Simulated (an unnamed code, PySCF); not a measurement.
Molecule: CH$_{4}$O$_{2}$, charge 0, multiplicity 1. SMILES: OCO
Structure (B3LYP-D3(BJ)/def2-TZVP (unnamed code) minimum search):
```xyz
7

O     -1.0706     0.4529     0.2878
C     -0.1133    -0.5141    -0.0675
O      1.1760     0.0251    -0.2250
H     -1.1199     1.1035    -0.4232
H     -0.3449    -0.9848    -1.0262
H     -0.1496    -1.2587     0.7315
H      1.4512     0.3997     0.6207
```
Charge 0, spin multiplicity 1.

PBE beside other levels, property by property. Cores are frozen in the correlated levels unless marked. Open shells are spin-unrestricted. No spin-orbit coupling. Non-relativistic. Basis-set limits of correlation are two-point, X^-3; Hartree-Fock from the larger set. The bracket is a focal-point correction in the basis named. Rows marked 298 K are enthalpies with B3LYP-D3(BJ) harmonic zero-point and thermal terms from PySCF. Enthalpies of formation rest on the atoms' values in the G2/97 table (older ones for B and Si), with no core term in the frozen-core levels. Anions need diffuse functions, of which def2-TZVPD holds fewer than the aug- sets. The coupled-cluster column (unnamed code) is a level with limits of its own: (a) RI-MP2/CBS(aug-cc-pVTZ,aug-cc-pVQZ)+[CCSD(T)-MP2]/aug-cc-pVTZ; (b) RI-MP2/CBS(cc-pVTZ,cc-pVQZ)+[CCSD(T)-MP2]/cc-pVTZ.

```
property                                                                 PBE/def2-TZVPD (unnamed code)  B3LYP-D3(BJ)/def2-TZVPD (unnamed code + dftd3)  HSE06/def2-TZVPD (unnamed code)  CAM-B3LYP/def2-TZVPD (unnamed code)  coupled cluster  measured
-----------------------------------------------------------------------  -----------------------  ----------------------------------------  -------------------------  -----------------------------  ---------------  --------
C-O bond dissociation enthalpy, 298 K, to [OH] (HO) + [CH2]O (kcal/mol)                     98.0                                      93.1                       95.1                           94.7         99.4 (a)         -
enthalpy of formation at 298 K by atomisation (kcal/mol)                                  -106.5                                     -90.4                      -89.0                          -93.2        -95.2 (a)     -93.8
deprotonation enthalpy (H-O bond), 298 K, to [O-]CO + H+ (kcal/mol)                        360.4                                     364.7                      366.9                          364.4        367.3 (a)         -
H-O bond dissociation enthalpy, 298 K, to [O]CO + H atom (kcal/mol)                         94.7                                      98.7                       97.4                          100.0        106.6 (b)         -
C-H bond dissociation enthalpy, 298 K, to O[CH]O + H atom (kcal/mol)                        90.4                                      93.5                       91.4                           93.5         97.8 (b)         -
```

Measured values: Active Thermochemical Tables 1.112 (ions: stationary electron), as tabulated in the package chemicals; they hold spin-orbit effects, and any other conformers, which all levels lack, and core correlation, which the frozen-core levels lack.

As the rows show:
- C-O bond dissociation enthalpy, 298 K, to [OH] (HO) + [CH2]O: PBE lies 1.4 kcal/mol below coupled cluster.
- enthalpy of formation at 298 K by atomisation: PBE lies 12.7 kcal/mol below the measured value.
- deprotonation enthalpy (H-O bond), 298 K, to [O-]CO + H+: PBE lies 6.9 kcal/mol below coupled cluster.
- H-O bond dissociation enthalpy, 298 K, to [O]CO + H atom: PBE lies 11.9 kcal/mol below coupled cluster.
- C-H bond dissociation enthalpy, 298 K, to O[CH]O + H atom: PBE lies 7.4 kcal/mol below coupled cluster.
